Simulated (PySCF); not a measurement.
# triplet BOF at 6 levels

Wanted: a comparison of 6 runs (UB3LYP/6-31G*, U-wB97X/cc-pVTZ, UB2PLYP/cc-pVTZ, UB3LYP/cc-pVTZ, UM06-2X/cc-pVTZ, UTPSS/cc-pVTZ) of triplet BOF. Input form: a Python script.

The results are computed with PySCF 2.14.0.

3 further runs of the same task are left out: 3 set aside as unsound or not needed. Runs told in other sessions of the task aren't counted.

## Step 1: Starting point

BOF has 3 atoms, charge 0, and is taken as a triplet. As SMILES of the parent species, `O=BF`. The coordinates come from a PBE0-D4/def2-TZVP relaxation. That shape belongs to the parent species and isn't relaxed for this state.

Bond lengths: O1–B2 1.206 Å, B2–F3 1.282 Å. Angles: O1–B2–F3 180.0°.

## Step 2: A single-point energy at UB3LYP/6-31G(d) (spherical functions) (run 1)

The input, input.py:

```python
from pyscf import gto, dft

molecule = gto.Mole()
molecule.atom = 'O 0.983100 -0.565100 0.479900; B 0.020300 -0.011600 0.009900; F -1.003400 0.576800 -0.489800'
molecule.max_memory = 1860
molecule.spin = 2
molecule.verbose = 4
molecule.basis = '6-31g*'
molecule.build()

ks = dft.UKS(molecule, xc='b3lyp')
ks.grids.level = 5
ks.conv_tol = 1e-10
ks.kernel()
if not ks.converged:
    ks = ks.newton().run(ks.mo_coeff, ks.mo_occ)

etot = ks.e_tot
print('E = %.10f Eh' % etot)
```

Started as:

```bash
OMP_NUM_THREADS=1 python input.py
```

Log:

```text
PySCF version 2.14.0

[... 53 lines left out ...]
[... the frontier-level lines of each cycle are left out ...]
[... 17 lines left out ...]
[... 17 lines left out ...]
[... 17 lines left out ...]
[... 1 line left out ...]
cycle= 10 E= -199.694844037387  delta_E= -1.01e-10  |g|= 4.4e-06  |ddm|= 3.62e-05


cycle= 11 E= -199.694844037408  delta_E= -2.11e-11  |g|= 1.72e-06  |ddm|= 2.24e-05


Extra cycle  E= -199.694844037417  delta_E= -8.95e-12  |g|= 1.19e-06  |ddm|= 1.43e-05
converged SCF energy = -199.694844037417  <S^2> = 2.0018036  2S+1 = 3.0012021
E = -199.6948440374 Eh
```

Wall time 5.7 s (1 thread of Arm Neoverse V2, shared host); peak memory 0.26 GiB.

## Step 3: The energy at U-wB97X/cc-pVTZ (run 2)

The input, input.py:

```python
from pyscf import gto, dft

mol = gto.M(
    atom='''
O      1.857790    -1.067884     0.906880
B      0.038361    -0.021921     0.018708
F     -1.896151     1.089994    -0.925588
''',
    verbose=3,
    max_memory=1860,
    unit='bohr',
    spin=2,
    basis='cc-pvtz',
)

mf = dft.UKS(mol)
mf.xc = 'wb97x'
mf.conv_tol = 1e-10
mf.grids.level = 5
mf.kernel()
if not mf.converged:
    mf = mf.newton().run(mf.mo_coeff, mf.mo_occ)

etot = mf.e_tot
print('Final energy', etot)
```

Started as:

```bash
OMP_NUM_THREADS=1 python input.py
```

Log:

```text
WARN: HOMO -0.0229426898765102 >= LUMO -0.514397018614691

WARN: HOMO -0.193680391053167 >= LUMO -0.21336765291241

WARN: HOMO -0.193547425136515 >= LUMO -0.228802679449878

WARN: HOMO -0.18644152872235 >= LUMO -0.229073624844464

WARN: HOMO -0.186308474706911 >= LUMO -0.220369793409215

WARN: HOMO -0.187436420799441 >= LUMO -0.222129351610644

WARN: HOMO -0.187392879462301 >= LUMO -0.221646629728099

WARN: HOMO -0.187388846314569 >= LUMO -0.221591883962734

WARN: HOMO -0.187404748624582 >= LUMO -0.221554872205481

WARN: HOMO -0.187406183327322 >= LUMO -0.221545473765426

WARN: HOMO -0.187407805319641 >= LUMO -0.221543528999623

WARN: HOMO -0.187407790865292 >= LUMO -0.221542741615391

WARN: HOMO -0.187407909667119 >= LUMO -0.221542510983658

WARN: HOMO -0.187407886890826 >= LUMO -0.221542683172713

converged SCF energy = -199.733870357649  <S^2> = 2.0024635  2S+1 = 3.0016419
Final energy -199.73387035764944
```

Wall time 19 s (1 thread of Arm Neoverse V2, shared host); peak memory 0.44 GiB.

Runs 3 to 5 aren't shown in full; the table further down has their settings and results.

## Step 4: The energy at UTPSS/cc-pVTZ (run 6)

The input, calc.py:

```python
from pyscf import gto, dft

mol = gto.M(
    atom='''
O      1.857790    -1.067884     0.906880
B      0.038361    -0.021921     0.018708
F     -1.896151     1.089994    -0.925588
''',
    basis='cc-pvtz',
    spin=2,
    unit='bohr',
    max_memory=1860,
    verbose=3,
)

mf = dft.UKS(mol)
mf.xc = 'tpss'
mf.grids.level = 5
mf.conv_tol = 1e-10
mf.kernel()
if not mf.converged:
    mf = mf.newton().run(mf.mo_coeff, mf.mo_occ)

e_final = mf.e_tot
print('E(%s) = %.9f' % ('TPSS', e_final))
```

Started as:

```bash
OMP_NUM_THREADS=1 python calc.py
```

Log:

```text
WARN: HOMO -0.0571526902206507 >= LUMO -0.452212689594891

WARN: HOMO -0.0758701557791586 >= LUMO -0.299891057257264

WARN: HOMO -0.0840394448525608 >= LUMO -0.36479444415199

WARN: HOMO -0.0865009378835193 >= LUMO -0.371168395931067

WARN: HOMO -0.0875028585723658 >= LUMO -0.361639487222908

WARN: HOMO -0.0856789902514379 >= LUMO -0.359044143446743

WARN: HOMO -0.0861043387685552 >= LUMO -0.359350359319048

WARN: HOMO -0.0860748314449875 >= LUMO -0.359307654770797

WARN: HOMO -0.0860745651852728 >= LUMO -0.359306918315582

WARN: HOMO -0.0860759564999984 >= LUMO -0.359309142262019

WARN: HOMO -0.0860760574440889 >= LUMO -0.359309306466495

WARN: HOMO -0.0860759603477739 >= LUMO -0.359309423269266

WARN: HOMO -0.0860758649359639 >= LUMO -0.35930883118716

converged SCF energy = -199.813884778796  <S^2> = 2.0023842  2S+1 = 3.001589
E(TPSS) = -199.813884779
```

Wall time 34 s (1 thread of Arm Neoverse V2, shared host); peak memory 0.48 GiB.

## Step 5: Overview of the runs

| run | level | frozen core orbitals | energy (Eh) | dipole moment (D) | HOMO energy (eV) | ⟨S²⟩ | wall time |
| --- | --- | --- | --- | --- | --- | --- | --- |
| 1 | UB3LYP/6-31G* (spherical functions) | – | -199.694844 | 0.30 | -2.02 | 2.002 | 5.7 s |
| 2 | U-wB97X/cc-pVTZ | – | -199.733870 | 0.60 | -5.10 | 2.002 | 19 s |
| 3 | UB2PLYP/cc-pVTZ | 3 | -199.672377 | 0.66 | -3.88 | 2.003 | 15 s |
| 4 | UB3LYP/cc-pVTZ | – | -199.800608 | 0.46 | -3.03 | 2.002 | 14 s |
| 5 | UM06-2X/cc-pVTZ | – | -199.728694 | 0.71 | -4.26 | 2.003 | 68 s |
| 6 | UTPSS/cc-pVTZ | – | -199.813885 | 0.29 | -2.34 | 2.002 | 34 s |

## Step 6: Outcome

| quantity | value |
| --- | --- |
| run 6: total energy | -199.81388 Eh |
| run 6: dipole moment | 0.29 D |
| run 6: HOMO energy (highest over α and β) | -2.34 eV |
| run 6: ⟨S²⟩ | 2.002 |

**Reading.** The dipole moment (its size) runs from 0.29 D (UTPSS/cc-pVTZ) to 0.71 D (UM06-2X/cc-pVTZ). Totals of different functionals can't be ranked against each other. All runs together took 2.6 min, the longest 68 s.
